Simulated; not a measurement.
Final energies of [hydrogen cyanide]+ in kcal/mol relative to the state "doublet", each level at its own relaxed geometry (unnamed code in def2-TZVP; the program runs unrestricted). An optimiser finds the nearest stationary point, so a lower structure may exist.

The multiplicity alone is fixed; the levels may sit in different spatial states of the open shells.

The structure taken as zero, at PBE0/def2-TZVP:

```xyz
3

C     -0.0370    -0.0014    -0.0010
N      1.1683     0.0452     0.0110
H     -1.1313    -0.0438    -0.0099
```
Charge +1, spin multiplicity 2.

| state | ends at PBE0 as | PBE | r2SCAN | B3LYP (VWN5) | PBE0 |
|---|---|---|---|---|---|
| doublet | bonds of the start (C∞v) | 0.0 | 0.0 | 0.0 | 0.0 |
| quartet | bonds of the start (Cs) | 86.0 | 81.2 | 84.1 | 81.4 |

doublet at PBE0: This linear structure has bending modes that are not degenerate, as happens for one component of a Π or Δ state; one real determinant describes such a state only in part.
